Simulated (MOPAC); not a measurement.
# C4H8Cl2 (1,4-dichlorobutane) at PM6-D3H4

Aim: the vertical ionisation energy of C4H8Cl2 (1,4-dichlorobutane) at PM6-D3H4, from 2 runs. 

The results are computed with MOPAC 23.2.5.

**1. The molecule**

The species is C4H8Cl2 (14 atoms), meant as a singlet with charge 0. As SMILES, `ClCCCCCl`. Geometry: optimised at PM6-D3H4. This is one conformer, not always the lowest.

Bond lengths: Cl1–C2 1.802 Å, C2–C3 1.522 Å, C3–C4 1.536 Å, C4–C5 1.522 Å, C5–Cl6 1.802 Å, C2–H7 1.114 Å, C2–H8 1.114 Å, C3–H9 1.119 Å, C3–H10 1.122 Å, C4–H11 1.119 Å, C4–H12 1.122 Å, C5–H13 1.114 Å, C5–H14 1.114 Å. Some angles: Cl1–C2–C3 109.6°, C2–C3–C4 112.2°, C3–C4–C5 112.2°, C4–C5–Cl6 109.6°, Cl1–C2–H7 106.3°, Cl1–C2–H8 106.2°, C3–C2–H7 112.1°, C3–C2–H8 111.3°, C2–C3–H9 109.5°, C2–C3–H10 108.4°.

**2. The harmonic vibrations at PM6-D3H4**

Input file calc.mop:

```
PM6-D3H4 CHARGE=0 THERMO FORCE SINGLET AUX(PRECISION=6) THREADS=1
C4H8Cl2 frequencies
ClCCCCCl
Cl -0.450324 1 -2.529049 1 -1.288978 1
C 0.873460 1 -1.688236 1 -0.401839 1
C 0.290355 1 -0.560510 1 0.437231 1
C -0.292318 1 0.565657 1 -0.429712 1
C -0.878750 1 1.691569 1 0.409471 1
Cl 0.441468 1 2.530121 1 1.304007 1
H 1.579702 1 -1.312360 1 -1.176406 1
H 1.356939 1 -2.460640 1 0.239441 1
H -0.510284 1 -0.967704 1 1.103965 1
H 1.105276 1 -0.142270 1 1.084416 1
H 0.508868 1 0.974913 1 -1.094478 1
H -1.105386 1 0.146781 1 -1.078810 1
H -1.588290 1 1.314039 1 1.180208 1
H -1.359395 1 2.465506 1 -0.232088 1
```

Launch:

```
$ mopac calc.mop
```

calc.out:

```text
MOPAC v23.2.5
PM6-D3H4 CALCULATION RESULTS
[...]
           Empirical Formula: C4 H8 Cl2  =    14 atoms
      MOLECULAR POINT GROUP   :   Ci
[...]
 DIPOLE           X         Y         Z       TOTAL
 POINT-CHG.     0.001    -0.005    -0.010     0.011
 HYBRID        -0.000     0.000     0.001     0.001
 SUM            0.001    -0.005    -0.009     0.010
          GRADIENT NORM =   0.04859
[...]
          ZERO POINT ENERGY      66.759 KCAL/MOL
[...]
 FREQUENCY            24.79         C  3 -- C  4         +18.0% (999.0%)      0.0%
[...]
 FREQUENCY            86.62         C  3 -- C  4         +11.9% (498.0%)      0.0%
[...]
 FREQUENCY          2749.15         C  5 -- H 13         +24.9% ( 48.5%)     98.0%
[...]
 FREQUENCY          2749.90         C  2 -- H  7         +25.0% ( 48.6%)     97.8%
[...]
 FREQUENCY          2759.48         C  4 -- H 11         +26.7% ( 50.2%)     98.5%
[...]
 FREQUENCY          2768.20         C  3 -- H  9         +27.3% ( 50.7%)     97.8%
[...]
   TEMP. (K)   PARTITION FUNCTION   H.O.F.    ENTHALPY  HEAT CAPACITY ENTROPY
                                   KCAL/MOL   CAL/MOLE    CAL/K/MOL  CAL/K/MOL
 298.00  VIB.     0.2056D+03                  2874.3607    18.7472    20.2295
         ROT.     0.4335D+06                   888.2803     2.9808    28.7741
         INT.     0.8914D+08                  3762.6410    21.7280    49.0035
         TRA.     0.1384D+28                  1480.4672     4.9680    40.4285
         TOT.                      -35.491    5243.1082    26.6960    89.4321
 200.00  VIB.     0.4033D+02                  1366.1687    12.2911    14.1778
         ROT.     0.2384D+06                   596.1613     2.9808    27.5854
[...]
           FORCE CONSTANT IN CARTESIAN COORDINATES (Millidynes/A)
    ATOM   CHEMICAL       X               Y               Z
   NUMBER   SYMBOL  FORCE CONSTANT  FORCE CONSTANT  FORCE CONSTANT
      1      Cl        3.735391        0.457030        0.332781
      2       C        4.580598        6.844913        6.189972
      3       C        6.665915        7.366866        6.929198
      4       C        6.665915        7.366866        6.929198
      5       C        4.580598        6.844913        6.189972
      6      Cl        3.735391        0.457030        0.332781
      7       H        0.989319        1.578218        2.924271
      8       H        0.989834        1.519877        2.970904
      9       H        1.216728        1.652555        2.746969
     10       H        4.011058        0.795137        0.774058
[...]
 * JOB ENDED NORMALLY *
[...]
```

Run time: 0.42 s. Hardware: 1 thread of AMD EPYC 7R43 (Zen 3), shared host.

**3. The doublet cation: the energy at PM6-D3H4**

Input file c4h8cl2.mop:

```
PM6-D3H4 1SCF CHARGE=1 DISP AUX(PRECISION=9) THREADS=1
C4H8Cl2 energy

Cl    -0.450324 1    -2.529049 1    -1.288978 1
C      0.873460 1    -1.688236 1    -0.401839 1
C      0.290355 1    -0.560510 1     0.437231 1
C     -0.292318 1     0.565657 1    -0.429712 1
C     -0.878750 1     1.691569 1     0.409471 1
Cl     0.441468 1     2.530121 1     1.304007 1
H      1.579702 1    -1.312360 1    -1.176406 1
H      1.356939 1    -2.460640 1     0.239441 1
H     -0.510284 1    -0.967704 1     1.103965 1
H      1.105276 1    -0.142270 1     1.084416 1
H      0.508868 1     0.974913 1    -1.094478 1
H     -1.105386 1     0.146781 1    -1.078810 1
H     -1.588290 1     1.314039 1     1.180208 1
H     -1.359395 1     2.465506 1    -0.232088 1
```

Launch:

```
$ mopac c4h8cl2.mop
```

c4h8cl2.out (excerpt; [...] marks lines left out):

```text
MOPAC v23.2.5
PM6-D3H4 CALCULATION RESULTS
[...]
           Empirical Formula: C4 H8 Cl2  =    14 atoms
      MOLECULAR POINT GROUP   :   Ci
[...]
     SCF FIELD WAS ACHIEVED
[...]
                              SUM =        206.05058 KCAL/MOL = FINAL HEAT OF FORMATION
          TOTAL ENERGY            =      -1098.12558 EV
          ELECTRONIC ENERGY       =      -4317.93563 EV
          CORE-CORE REPULSION     =       3219.81006 EV
          COSMO AREA              =        152.22 SQUARE ANGSTROMS
          COSMO VOLUME            =        146.82 CUBIC ANGSTROMS
          IONIZATION POTENTIAL    =         13.617408 EV
          ALPHA SOMO LUMO (EV)    =        -13.622 -6.162
          BETA  SOMO LUMO (EV)    =        -13.617-10.188
          NO. OF ALPHA ELECTRONS  =         19
          NO. OF BETA  ELECTRONS  =         18
          MOLECULAR WEIGHT        =        127.0132         POINT GROUP:  Ci
[...]
                             CARTESIAN COORDINATES
   1   Cl       -0.450324000    -2.529049000    -1.288978000
[...]
              NET ATOMIC CHARGES AND DIPOLE CONTRIBUTIONS
  ATOM NO.   TYPE          CHARGE      No. of ELECS.   s-Pop       p-Pop       d-Pop
    1         Cl          -0.131765        7.1318     1.99189     5.13307     0.00680
    2          C          -0.184327        4.1843     1.12086     3.06347
    3          C          -0.275230        4.2752     1.09546     3.17977
    4          C          -0.286057        4.2861     1.09964     3.18642
    5          C          -0.276337        4.2763     1.16445     3.11189
    6         Cl           0.624113        6.3759     1.98885     4.37831     0.00873
    7          H           0.169201        0.8308     0.83080
    8          H           0.181248        0.8188     0.81875
    9          H           0.171601        0.8284     0.82840
   10          H           0.137785        0.8622     0.86221
   11          H           0.175877        0.8241     0.82412
   12          H           0.216150        0.7838     0.78385
[...]
 DIPOLE           X         Y         Z       TOTAL
 POINT-CHG.     0.715     9.623     4.422    10.614
 HYBRID        -0.097     0.312     0.137     0.354
 SUM            0.617     9.934     4.560    10.948
[...]
                    (S**2)  =    0.754076
[...]
 * JOB ENDED NORMALLY *
[...]
```

Run time: 0.12 s. Hardware: 1 thread of AMD EPYC 7R43 (Zen 3), shared host.

**4. Summary of results**

At PM6-D3H4:

| quantity | value |
| --- | --- |
| run 2, PM6-D3H4: heat of formation | -35.5 kcal/mol |
| run 2, PM6-D3H4: lowest harmonic wavenumber | 25 cm⁻¹ |
| run 2, PM6-D3H4: highest harmonic wavenumber | 2768 cm⁻¹ |
| run 2, PM6-D3H4: zero-point energy | 279.3 kJ/mol |
| doublet cation: total energy | -40.35537 Eh |
| doublet cation: HOMO energy (over α and β) | -13.62 eV |
| doublet cation: dispersion energy | -5.77 kJ/mol |
| doublet cation: heat of formation | 206.1 kcal/mol |
| doublet cation: ⟨S²⟩ | 0.754 |
| vertical ionisation energy (to the doublet cation) | 10.474 eV |

The vertical ionisation energy comes to 10.47 eV (242 kcal/mol). All 36 modes (run 2, PM6-D3H4) are real, though the softest (25 cm⁻¹) is within numerical noise.
